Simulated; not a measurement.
Input file:

```yaml
crystal:
  periodic: [false, false, false]
  atoms:
    - {symbol: O, position_ang: [-1.942561, 0.011831, 0.000000]}
    - {symbol: H, position_ang: [-2.191870, 0.938406, 0.000000]}
    - {symbol: H, position_ang: [-0.489561, 0.011831, 0.000000]}
    - {symbol: Si, position_ang: [1.147439, 0.011831, 0.000000]}
    - {symbol: H, position_ang: [1.543873, -1.467683, 0.000000]}
basis:
  gaussian: {orbitals: def2-SVP}
magnetization: {spin_polarized: false, initial_magnetization: 1}
hamiltonian: {xc: hf}
output: {orbitals: {seedname: orbitals}}
```

```sh
$ dft run in.yaml --threads 1 --pin off --events-out ev --progress --plain --max-ram 2393MiB
```

Output:

```
454 factors; integrals over basis functions are off by at most 1.4e-3 eV
mean field evaluation 1: about -9932.2429 eV, gradient 4.2e1 eV
mean field evaluation 2: about -9932.2435 eV, gradient 4.2e1 eV
mean field evaluation 4: about -9936.9111 eV, gradient 6.8e0 eV
mean field evaluation 8: about -9937.6134 eV, gradient 2.6e0 eV
mean field evaluation 16: about -9937.9108 eV, gradient 9.4e-3 eV
mean field evaluation 32: about -9937.9070 eV, gradient 3.3e-1 eV
mean field evaluation 64: about -9937.2462 eV, gradient 6.1e-1 eV
mean field evaluation 96: about -9936.1536 eV, gradient 4.1e0 eV
mean field -9937.91075869 eV, -365.2114842242 hartree, gradient 2.8e-5 eV, S^2 0.750000; 2 other end points of the search recorded, 0 dependent functions left out
reference -9937.91075869 eV, -365.2114842242 hartree; 13, 12 occupied and 34, 35 virtual orbitals, 454 factors
Total energy: -9937.91075869 eV, -365.2114842242 hartree
```

Ran on 1 thread of Intel Xeon 6975P-C, shared host: 0.36 s wall, 0.08 GiB peak host memory.
